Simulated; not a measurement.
C$_{3}$H$_{8}$N, charge -1, singlet, geometry from GFN2-xTB of the parent state (a state made from the parent by changing its charge) (a gas-phase anion, which may not be bound at this level).

Input for the program:
Input:
```yaml
crystal:
  periodic: [false, false, false]
  atoms:
    - {symbol: N, position_ang: [0.00107674, 0.05252662, 0.22290961]}
    - {symbol: C, position_ang: [-0.00119711, 1.43247889, 0.07940335]}
    - {symbol: C, position_ang: [1.20870810, -0.64841920, -0.12711140]}
    - {symbol: C, position_ang: [-1.20848741, -0.65112173, -0.11479853]}
    - {symbol: H, position_ang: [0.91995774, 1.93255837, 0.31358775]}
    - {symbol: H, position_ang: [-0.92103430, 1.93050006, 0.32296552]}
    - {symbol: H, position_ang: [1.30930264, -0.79359459, -1.21222697]}
    - {symbol: H, position_ang: [1.20646811, -1.62978335, 0.35106755]}
    - {symbol: H, position_ang: [2.06996861, -0.08568093, 0.22685824]}
    - {symbol: H, position_ang: [-1.31980642, -0.79653405, -1.19883464]}
    - {symbol: H, position_ang: [-2.06735332, -0.09030664, 0.24793320]}
    - {symbol: H, position_ang: [-1.19918176, -1.63247297, 0.36332161]}
basis:
  gaussian:
    orbitals: 6-31G
total_charge: -1
magnetization: {spin_polarized: false}
correlation: {method: mp2}
```

What does this run give for the total energy, MP2 correlation energy, number of basis functions?


```
Item                             Result
-------------------------  ------------
total energy               -172.8200 Eh
MP2 correlation energy       -0.3850 Eh
number of basis functions            52
```

A gas-phase anion may not be bound at this level; its values then depend on the basis.
